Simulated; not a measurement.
Two isomers of C3H4FNO: A = `N#CCOCF`, B = `N=C(O)C=CF`.

Gas-phase electronic energies from the program, PBE0-D4/def2-TZVP geometries. CBS: MP2 limit from def2 TZ/QZ plus the TZ coupled-cluster correction, frozen cores. DFT in def2-TZVPP. B3LYP here is the variant with VWN-RPA as its local correlation; programs differ in this. Each species was taken in one conformer, which may not be the lowest.

(1) Which isomer does CCSD(T)/CBS put lower? Give the gap. (An estimate is asked.)

(2) Give E(B) − E(A) in kJ/mol with PBE0-D4, B3LYP-D4, CCSD/def2-TZVPP, r2SCAN-D4, ωB97M-V, CCSD(T)/def2-TZVPP, B3LYP. (An estimate is asked.)

Largest T1 diagnostic: 0.014.

## Answers

(1) The program gave: B, by 24.5 kJ/mol.

(2) The calculation gave: PBE0-D4 -44.5, B3LYP-D4 -35.8, CCSD/def2-TZVPP -11.1, r2SCAN-D4 -47.4, ωB97M-V -29.4, CCSD(T)/def2-TZVPP -16.6, B3LYP -31.9. None reverses the order clearly.

From PBE to PBE0 (25 % exact exchange), in def2-TZVPP and without D4, E(B) − E(A) moves by +6.4 kJ/mol. In def2-TZVPP, CCSD(T) changes the Hartree–Fock value by −18.7 kJ/mol (the triples alone add −5.5 kJ/mol) and MP2 changes it by −14.5 kJ/mol.

Wall-clock times of runs on species here (10 atoms): PBE0-D4/def2-TZVPP single point (2 runs), 1.4 to 2.1 s each; CCSD(T)/def2-TZVPP single point (2 runs), 45 s to 2.5 min each. They ran on 4 threads of Arm Neoverse V2 or Intel Xeon 6975P-C. The hosts were shared, and the program was a development build.
